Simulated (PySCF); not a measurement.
Gas-phase reaction: 3 C₄H₈ (1-butene) = 6 CH₃ + C₆H₆

Energies from PySCF, thermal terms from the rigid-rotor harmonic-oscillator model, ideal gas at 1 bar. Table values come from the NASA 1993 polynomials. † marks an energy on the PBE0/def2-TZVP geometry and frequencies. CCSD(T) freezes the core. Open shells (unrestricted): CH₃ (multiplicity 2); the rest are closed-shell singlets. CCSD(T) isn't extrapolated to the basis-set limit.

Levels: a) CCSD(T)/def2-SVP†; b) HF/def2-TZVP†; c) LDA/def2-TZVP†; d) BLYP/def2-TZVP†; e) ωB97M-V/def2-TZVP†.

### Question
Order the levels by the distance of their ΔH°(298 K) from the table for this reaction, closest first.

### Answer
e (+2 kJ), a (-24 kJ), d (-120 kJ), c (+222 kJ), b (-420 kJ)

The table gives 966 kJ. The order holds for this reaction alone, and for the 1993 entries, some of which have been revised since.
